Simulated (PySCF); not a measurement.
PySCF input (CCSD(T)/cc-pVDZ):

```python
from pyscf import gto, scf, mp, cc as ccmod

mol = gto.M(
    atom='''
    O     0.36963845    0.69252623   -1.55316292
    C     0.12783134    0.25596502   -0.54776687
    S    -0.19364496   -0.48553451    0.89295304
    H    -0.62577635    0.69255211    1.42465592
    ''',
    basis='cc-pvdz',
    charge=1,
    spin=0,
    verbose=4,
)

mf = scf.RHF(mol)
mf.conv_tol = 1e-10
mf.max_cycle = 100
mf.kernel()
mp2 = mp.MP2(mf, frozen=7).run()
cc = ccmod.CCSD(mf, frozen=7)
cc.max_cycle = 100
cc.kernel()
et = cc.ccsd_t()
print(f'E(CCSD(T)) = {cc.e_tot + et:.9f}')
```

End of the output:

```
Extra cycle  E= -510.538405198291  delta_E= 9.09e-13  |g|= 2.54e-07  |ddm|= 8.92e-07
converged SCF energy = -510.538405198291

******** <class 'pyscf.mp.mp2.RMP2'> ********
nocc = 8, nmo = 44
frozen orbitals 7
E(RMP2) = -510.971218342798  E_corr = -0.432813144507255
E(SCS-RMP2) = -510.958096027177  E_corr = -0.419690828885437
E_corr(same-spin) = -0.115021089834542
E_corr(oppo-spin) = -0.317792054672713

******** <class 'pyscf.cc.ccsd.CCSD'> ********
CC2 = 0
CCSD nocc = 8, nmo = 44
frozen orbitals 7
max_cycle = 100
direct = 0
conv_tol = 1e-07
conv_tol_normt = 1e-05
diis_space = 6
diis_start_cycle = 0
diis_start_energy_diff = 1e+09
Init t2, MP2 energy = -510.971218341796  E_corr(MP2) -0.43281314350519
Init E_corr(CCSD) = -0.432813143505229
cycle = 1  E_corr(CCSD) = -0.427054049930913  dE = 0.00575909357  norm(t1,t2) = 0.0749117
cycle = 2  E_corr(CCSD) = -0.445582613430424  dE = -0.0185285635  norm(t1,t2) = 0.027987
cycle = 3  E_corr(CCSD) = -0.444515393609859  dE = 0.00106721982  norm(t1,t2) = 0.0145038
cycle = 4  E_corr(CCSD) = -0.446968234212235  dE = -0.0024528406  norm(t1,t2) = 0.00541975
cycle = 5  E_corr(CCSD) = -0.447162880506116  dE = -0.000194646294  norm(t1,t2) = 0.00102114
cycle = 6  E_corr(CCSD) = -0.447082679408773  dE = 8.02010973e-05  norm(t1,t2) = 0.000483861
cycle = 7  E_corr(CCSD) = -0.447055673436989  dE = 2.70059718e-05  norm(t1,t2) = 0.00014713
cycle = 8  E_corr(CCSD) = -0.44707206414898  dE = -1.6390712e-05  norm(t1,t2) = 7.42948e-05
cycle = 9  E_corr(CCSD) = -0.447068172540446  dE = 3.89160853e-06  norm(t1,t2) = 2.66455e-05
cycle = 10  E_corr(CCSD) = -0.447067968878118  dE = 2.03662329e-07  norm(t1,t2) = 7.20303e-06
cycle = 11  E_corr(CCSD) = -0.447067679110594  dE = 2.89767524e-07  norm(t1,t2) = 2.81181e-06
cycle = 12  E_corr(CCSD) = -0.447067480901699  dE = 1.98208895e-07  norm(t1,t2) = 9.11721e-07
cycle = 13  E_corr(CCSD) = -0.447067519181708  dE = -3.82800092e-08  norm(t1,t2) = 3.96251e-07
CCSD converged
E(CCSD) = -510.9854727174729  E_corr = -0.4470675191817081
CCSD(T) correction = -0.0180739406535948
E(CCSD(T)) = -511.003546658
```
